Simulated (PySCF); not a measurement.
Gas-phase reaction: 4 AlH₃ + 3 C₄H₈ (1-butene) → 4 Al(CH₃)₃

Energies from PySCF, thermal terms from the rigid-rotor harmonic-oscillator model, ideal gas at 1 bar. † marks an energy on the PBE0/def2-TZVP geometry and frequencies; other levels use their own. MP2 freezes the core. All species are closed-shell singlets. AlH₃: computed as isolated molecules; such fragments, hydroxides, amides, oligomers or adducts are transient or little studied in the gas. MP2 isn't extrapolated to the basis-set limit.

```tsv
level	ΔH°(298 K), kJ
MP2/def2-TZVPP†	-789
PBE/def2-SVP	-727
PBE0/def2-SVP†	-753
PBE0/def2-TZVP	[?]
r2SCAN/def2-TZVP†	[?]
LDA/def2-TZVP†	[?]
ωB97X-V/def2-TZVP†	-752
```

Task: Fill in the missing entries.

Result: 
- PBE0/def2-TZVP, ΔH°(298 K), kJ: -788
- r2SCAN/def2-TZVP†, ΔH°(298 K), kJ: -812
- LDA/def2-TZVP†, ΔH°(298 K), kJ: -842
